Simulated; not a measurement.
## What a trial cell of CaHI relaxes into

Level of theory: DFT PBE, scalar-relativistic, plane waves, PAW. Cutoff 420 eV, Γ-centred k mesh, Gaussian smearing, no spin polarisation in the final step.

The start puts CaHI on the sites of a reported KZnP cell (P6_3/mmc, No. 194), with H in place of K, Ca in place of Zn, I in place of P, at a guessed volume.

```
Ca H I
1.0
     4.13663    0.00000    0.00000
    -2.06832    3.58243    0.00000
     0.00000    0.00000   10.25562
Ca H I
2 2 2
Direct
  0.33333 0.66667 0.75000
  0.66667 0.33333 0.25000
  0.00000 0.00000 0.00000
  0.00000 0.00000 0.50000
  0.33333 0.66667 0.25000
  0.66667 0.33333 0.75000
```

Steps on the 6×6×2 mesh (6 atoms). 12 of 16 steps are shown, and the free energy counts from the last. Trial steps that were taken back and renewals of the plane-wave basis can be among the rows.

| step | ΔF (meV/atom) | V (Å³/atom) | P (GPa) |
| --- | --- | --- | --- |
| 1 | 1681.5 | 25.33 | 30.90 |
| 2 | 1049.8 | 27.69 | 19.04 |
| 4 | 389.3 | 31.72 | 5.34 |
| 5 | 254.0 | 32.41 | 1.68 |
| 6 | 196.8 | 31.85 | 0.00 |
| 8 | 116.4 | 28.96 | -0.93 |
| 9 | 77.9 | 27.28 | -0.87 |
| 11 | 53.0 | 23.84 | 1.05 |
| 12 | 44.3 | 24.88 | -0.15 |
| 13 | 9.8 | 24.88 | 1.79 |
| 15 | 0.3 | 26.00 | -0.07 |
| 16 | 0.0 | 26.00 | -0.07 |

A final relaxation ran on a 12×12×6 mesh. The relaxed crystal, P6_3/mmc (No. 194):

```cif
data_structure
_symmetry_space_group_name_H-M 'P6_3/mmc'
_symmetry_Int_Tables_number 194
_cell_length_a 5.2580
_cell_length_b 5.2580
_cell_length_c 6.4939
_cell_angle_alpha 90.000
_cell_angle_beta 90.000
_cell_angle_gamma 120.000
_cell_volume 155.48
loop_
_atom_site_label
_atom_site_type_symbol
_atom_site_symmetry_multiplicity
_atom_site_Wyckoff_symbol
_atom_site_fract_x
_atom_site_fract_y
_atom_site_fract_z
_atom_site_occupancy
Ca1 Ca 2 d 0.33333 0.66667 0.75000 1
H1 H 2 a 0.00000 0.00000 0.00000 1
I1 I 2 c 0.33333 0.66667 0.25000 1
```

```json
{
 "Volume per atom": "25.9 Å³",
 "Density": "3.6 g/cm³",
 "Energy over the elements": "-0.477 eV/atom",
 "Gap on the 12×12×6 mesh": "0.50 eV"
}
```

Formation energies are uncorrected and refer to the elements' standard structures at the same level (H₂ as a molecule).

The final run used a 12×12×6 mesh on its 6-atom cell and 0.02 eV smearing. Spin–orbit coupling is left out.

A structure relaxed within its symmetry needn't be a true minimum.

Cost: 4 runs of about 3.2 core-minutes in all, on Arm Neoverse V1 (shared hosts).